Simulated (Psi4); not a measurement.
# C2H5O− (ethanolate) at HSE06/def2-SVPD

What is the energy change on altering one bond length of C2H5O− (ethanolate) at HSE06/def2-SVPD? 

The results are computed with Psi4 1.11.

2 further runs of the same task are left out: 2 set aside as unsound or not needed. Runs told in other sessions of the task aren't counted.

## Step 1: The structure to begin with

C2H5O−: 8 atoms, total charge -1, spin state singlet. As SMILES, `CC[O-]`. The coordinates come from a PBE0-D4/def2-TZVPD relaxation.

Bond lengths: C1–C2 1.548 Å, C2–O3 1.325 Å, C1–H4 1.103 Å, C1–H5 1.097 Å, C1–H6 1.097 Å, C2–H7 1.138 Å, C2–H8 1.138 Å. Some angles: C1–C2–O3 114.4°, C1–C2–H7 104.5°, C1–C2–H8 104.5°, O3–C2–H7 114.8°, O3–C2–H8 114.8°, C2–C1–H4 112.2°, C2–C1–H5 109.5°, C2–C1–H6 109.5°, H7–C2–H8 102.5°, H4–C1–H5 108.9°.

## Step 2: Energy and gradient at HSE06/def2-SVPD

Contents of run.py:

```python
import psi4

psi4.set_memory(2200000000)
psi4.set_num_threads(1)
psi4.core.set_output_file('psi4.out', False)

m = psi4.geometry("""
-1 1
C     -0.440680     0.576090    -0.258010
C      0.455590    -0.573780     0.261950
O      1.696460    -0.210870     0.553250
H     -1.463760     0.234370    -0.488810
H      0.003400     1.006710    -1.163790
H     -0.492690     1.370710     0.496300
H      0.369470    -1.383990    -0.532330
H     -0.127780    -1.019260     1.131420
symmetry c1
no_reorient
no_com
""")

options = {'basis': 'def2-SVPD', 'puream': True, 'e_convergence': 1e-09, 'd_convergence': 1e-08, 'scf_type': 'pk', 'dft_radial_points': 99, 'dft_spherical_points': 590}
psi4.set_options(options)

result, w = psi4.gradient("hse06", return_wfn=True)
psi4.oeprop(w, "DIPOLE", "WIBERG_LOWDIN_INDICES", "LOWDIN_CHARGES")
print('gradient / Eh bohr^-1')
print(result.np.round(6))
print(f'energy = {w.energy():.10f} Eh')
```

Launch:

```sh
$ python run.py
```

psi4.out:

```text
[...]
  Running in c1 symmetry.
[...]
  Nuclear repulsion =   74.411617335371673
[...]
  Multiplicity = 1
[...]
  Nalpha       = 13
  Nbeta        = 13
[...]
    Number of basis functions: 103
[...]
   @RKS iter   1:  -153.67307563258052   -1.06759e-01   9.24936e-03 ADIIS/DIIS
[...]
   @RKS iter  12:  -154.15538606636380    2.04636e-12   2.87050e-09 DIIS
[...]
    Orbital Energies [Eh]
    ---------------------
    Doubly Occupied:
       1A    -18.875036     2A    -10.037043     3A    -10.016579
       4A     -0.700261     5A     -0.518007     6A     -0.361583
       7A     -0.240681     8A     -0.221723     9A     -0.168144
      10A     -0.147804    11A     -0.123797    12A      0.027753
      13A      0.031162
[...]
  @RKS Final Energy:  -154.15538606636380
   => Energetics <=
    Nuclear Repulsion Energy =             74.4116173353716732
    One-Electron Energy =                -362.4834445038536046
    Two-Electron Energy =                 150.4873279779865811
    DFT Exchange-Correlation Energy =     -16.5708868758684318
    Empirical Dispersion Energy =           0.0000000000000000
    VV10 Nonlocal Energy =                  0.0000000000000000
    Total Energy =                       -154.1553860663638034
[...]
  -Total Gradient:
     Atom            X                  Y                   Z
    ------   -----------------  -----------------  -----------------
       1       -0.001469318209     0.002953947178    -0.001095424162
       2       -0.000712103733    -0.003091719357     0.000463620981
       3       -0.002108694953    -0.000263425168    -0.000572555422
       4        0.003824556078     0.001117304645     0.000898500263
       5       -0.001700014236    -0.001653919420     0.003528772283
       6        0.000230170732    -0.003063599036    -0.002925962925
       7        0.000351547497     0.002453391709     0.001897906303
       8        0.001575035568     0.001552903411    -0.002198564583
[...]
 Multipole Moments:
 ------------------------------------------------------------------------------------
     Multipole            Electronic (a.u.)      Nuclear  (a.u.)        Total (a.u.)
 ------------------------------------------------------------------------------------
 L = 1.  Multiply by 2.5417464519 to convert [e a0] to [Debye]
 Dipole X            :        -24.9567140           22.5818115           -2.3749026
 Dipole Y            :          3.1217806           -2.7676173            0.3541633
 Dipole Z            :         -8.1430642            7.3556267           -0.7874375
 Magnitude           :                                                    2.5269847
[...]
```

The script printed:

```text
gradient / Eh bohr^-1
[[-0.001469  0.002954 -0.001095]
 [-0.000712 -0.003092  0.000464]
 [-0.002109 -0.000263 -0.000573]
 [ 0.003825  0.001117  0.000899]
 [-0.0017   -0.001654  0.003529]
 [ 0.00023  -0.003064 -0.002926]
 [ 0.000352  0.002453  0.001898]
 [ 0.001575  0.001553 -0.002199]]
energy = -154.1553860664 Eh
```

Wall time 41 s (1 thread of Intel Xeon 6975P-C (Granite Rapids), shared host); peak memory 1.2 GiB.

## Step 3: The distorted shape

Contents of calc.in:

```
memory 2200 mb

molecule system {
  -1 1
  C     -1.157672     1.495955    -0.673964
  C      0.455590    -0.573780     0.261950
  O      1.696460    -0.210870     0.553250
  H     -2.180752     1.154235    -0.904764
  H     -0.713592     1.926575    -1.579744
  H     -1.209682     2.290575     0.080346
  H      0.369470    -1.383990    -0.532330
  H     -0.127780    -1.019260     1.131420
  symmetry c1
  no_reorient
  no_com
}

set globals {
  basis def2-SVPD
  puream true
  e_convergence 1e-09
  d_convergence 1e-08
  scf_type pk
  dft_radial_points 99
  dft_spherical_points 590
}

result, w = gradient("hse06", return_wfn=True)
oeprop(w, "LOWDIN_CHARGES", "QUADRUPOLE", "DIPOLE")
```

Launch:

```sh
$ psi4 -n 1 calc.in calc.out
```

calc.out:

```text
[...]
  Running in c1 symmetry.
[...]
  Nuclear repulsion =   61.494023695761584
[...]
  Multiplicity = 1
[...]
  Nalpha       = 13
  Nbeta        = 13
[...]
    Number of basis functions: 103
[...]
   @RKS iter   1:  -153.64792906153548   -6.04522e-01   8.50451e-03 DIIS/ADIIS
[...]
   @RKS iter  13:  -154.06233550132089   -5.71276e-12   1.07399e-09 DIIS
[...]
    Orbital Energies [Eh]
    ---------------------
    Doubly Occupied:
       1A    -18.971841     2A    -10.110731     3A     -9.998920
       4A     -0.765990     5A     -0.446372     6A     -0.409615
       7A     -0.233840     8A     -0.206046     9A     -0.174813
      10A     -0.171924    11A     -0.136930    12A     -0.035766
      13A      0.017694
[...]
  @RKS Final Energy:  -154.06233550132089
   => Energetics <=
    Nuclear Repulsion Energy =             61.4940236957615838
    One-Electron Energy =                -335.9786543047658256
    Two-Electron Energy =                 136.8385604432386344
    DFT Exchange-Correlation Energy =     -16.4162653355552841
    Empirical Dispersion Energy =           0.0000000000000000
    VV10 Nonlocal Energy =                  0.0000000000000000
    Total Energy =                       -154.0623355013208879
[...]
  -Total Gradient:
     Atom            X                  Y                   Z
    ------   -----------------  -----------------  -----------------
       1       -0.004749325504     0.015178824961    -0.004755750285
       2       -0.075840862017     0.020889655667    -0.027247441382
       3        0.074876551053     0.008950473017     0.020415776403
       4        0.000960008179     0.003017552265    -0.000374479545
       5       -0.005368615004     0.002596051856     0.004363106439
       6       -0.001934447446     0.000082551269    -0.007124675501
       7        0.005461313763    -0.024940385328     0.009255740055
       8        0.006592720903    -0.025772723726     0.005466489720
[...]
 Multipole Moments:
 ------------------------------------------------------------------------------------
     Multipole            Electronic (a.u.)      Nuclear  (a.u.)        Total (a.u.)
 ------------------------------------------------------------------------------------
 L = 1.  Multiply by 2.5417464519 to convert [e a0] to [Debye]
 Dipole X            :        -11.0899324           10.3875448           -0.7023876
 Dipole Y            :        -14.0746312           12.8770190           -1.1976122
 Dipole Z            :         -0.2286458            0.2812744            0.0526286
 Magnitude           :                                                    1.3893859
 L = 2.  Multiply by 1.3450342976 to convert [e a0^2] to [Debye ang]
 Quadrupole XX       :       -167.2781120          139.9552861          -27.3228259
 Quadrupole XY       :         82.0568645          -78.0817608            3.9751037
[...]
```

Run time: 39 s. Hardware: 1 thread of Intel Xeon 6975P-C (Granite Rapids), shared host; peak memory 1.1 GiB.

## Step 4: What came out

At HSE06/def2-SVPD:

| quantity | value |
| --- | --- |
| first shape: total energy | -154.15539 Eh |
| first shape: HOMO energy | 0.85 eV |
| first shape: LUMO energy | 4.72 eV |
| first shape: HOMO–LUMO gap (to an unbound level, set by the basis) | 3.88 eV |
| first shape: largest force on an atom | 0.219 eV/Å |
| distorted shape: total energy | -154.06234 Eh |
| distorted shape: HOMO energy | 0.48 eV |
| distorted shape: LUMO energy | 3.57 eV |
| distorted shape: HOMO–LUMO gap (to an unbound level, set by the basis) | 3.09 eV |
| distorted shape: largest force on an atom | 4.281 eV/Å |
| energy change with the C1–C2 bond stretched from 1.548 to 2.786 Å | 2.532 eV |

What this shows: With the C1–C2 bond stretched from 1.548 to 2.786 Å the energy rises by 2.53 eV (58 kcal/mol). The first shape isn't relaxed at this level, so the change isn't measured from a minimum. The HOMO (first shape) lies at positive energy, 0.85 eV, from the functional's self-interaction, a short basis or an electron that isn't bound; only total energies against the neutral tell. The HOMO (distorted shape) lies at positive energy, 0.48 eV, from the functional's self-interaction, a short basis or an electron that isn't bound; only total energies against the neutral tell.
